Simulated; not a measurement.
We consider SnS (Pnma, No. 62), described by r²SCAN (PAW).

Numerical settings: plane-wave cutoff 560 eV, 8×8×4 k mesh (along the axes of the cell as run), Fermi–Dirac smearing 0.01 eV, scalar-relativistic PAW data made under PBE.

Energies at three volumes about the minimum:

| V (Å³/atom) | E − E_lowest (meV/atom) |
|---|---|
| 25.029 | 0.77 |
| 25.540 | 0.00 |
| 26.051 | 0.67 |

Fit a parabola by hand: where is the minimum, and what is the bulk modulus?

Slopes: (0.00 − 0.77)/(25.540 − 25.029) = -1.507 and (0.67 − 0.00)/(26.051 − 25.540) = 1.311 meV/Å³. Curvature E″ = 2 × (1.311 − (-1.507))/(26.051 − 25.029) = 5.515 meV/Å⁶. From the middle of the first interval, the slope vanishes at V0 = 25.2845 − (-1.507)/5.515 = 25.558 Å³/atom. B = V0 E″ = 25.558 × 5.515 meV/Å³ × 0.1602 GPa per meV/Å³ = 22.6 GPa. The full Birch–Murnaghan fit to all volumes gives V0 = 25.540 Å³/atom and B0 = 22.5 GPa.

Shape and atoms are relaxed at each volume.

Note: the relaxation could not lower the start's symmetry, so the cell can be a saddle point above a distorted one; the volume lies 5 % above that of the published cell.

The program is a quantum-chemistry and plane-wave code.
